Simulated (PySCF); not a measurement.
Geometries of 3 isomers of C3H3NO, from PBE0-D3(BJ)/def2-SVP geometry optimisation, gas phase (PySCF). One conformer each, no zero-point energy, no frequencies.

Question: Which is lowest in electronic energy at this level?
A.
```xyz
8
angstrom
C     -1.064   -0.607    0.836
C     -0.710    0.170   -0.194
N      0.545    0.232   -0.754
C      1.686   -0.134   -0.782
O      2.814   -0.420   -0.894
H     -2.090   -0.579    1.204
H     -0.354   -1.277    1.327
H     -1.436    0.834   -0.673
```
B.
```xyz
8
angstrom
N      2.558   -0.556   -0.055
C      1.497   -0.102    0.036
C      0.172    0.479    0.131
C     -1.019   -0.383    0.172
O     -0.537    0.255    1.325
H      0.093    1.489   -0.291
H     -0.891   -1.471    0.133
H     -1.959    0.007   -0.240
```
C.
```xyz
8
angstrom
C     -0.038    0.818    0.043
C      1.033   -0.116    0.077
N      0.602   -1.350    0.052
O     -0.755   -1.269    0.000
C     -1.132    0.009   -0.005
H      0.002    1.903    0.052
H      2.106    0.072    0.119
H     -2.204    0.194   -0.045
```

Answer: A. That is `C(=C)N=C=O`, 23.1 kcal/mol below the next.

| SMILES | atoms numbered as above | E (Eh) | relative (kcal/mol) | relative (kJ/mol) | dipole (D) |
| --- | --- | --- | --- | --- | --- |
| C=CN=C=O | [CH2:1]=[CH:2][N:3]=[C:4]=[O:5] | -245.61765 | 0.0 | 0.0 | 2.15 |
| c1cnoc1 | [cH:1]1[cH:2][n:3][o:4][cH:5]1 | -245.58084 | 23.1 | 96.6 | 2.90 |
| N#C[C@H]1CO1 | [N:1]#[C:2][C@H:3]1[CH2:4][O:5]1 | -245.56339 | 34.0 | 142.4 | 3.68 |

As drawn, the lowest has a C=O bond, cumulated double bonds and a C=N bond, which the highest lacks; the highest has a three-membered ring and a C≡N group, which the lowest lacks.

Timing: 3 timed runs behind this (PBE0-D3(BJ)/def2-SVP geometry optimisation; inputs of 8 atoms) took 7.1 to 11 s of wall time each, on one thread of Arm Neoverse V2 or Intel Xeon 6975P-C (where recorded). Some hosts were shared with other jobs.
